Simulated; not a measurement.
We consider bcc Fe, described by PBE (PAW).

A relaxed, unreconstructed slab of the (211) face has 12 atoms, two equal faces of 9.821 Å² each and an energy of -53762.5920 eV. A bulk cell of 6 atoms with the same orientation and in-plane k mesh has -26882.9253 eV. Energies are extrapolated to zero smearing.

Numerical settings: plane-wave cutoff 500 eV, 14×22×1 k mesh (along the axes of the cell as run), Fermi–Dirac smearing 0.1 eV, spin-polarised with parallel moments, scalar-relativistic PAW data made under PBE.

Worked out: γ = (E_slab − N E_bulk per atom)/2A = [-53762.5920 − 12 × (-26882.9253/6)]/(2 × 9.821) = 0.1659 eV/Å². With 16.022 J/m² per eV/Å² this is 2.66 J/m², or 1.63 eV per surface cell and face.
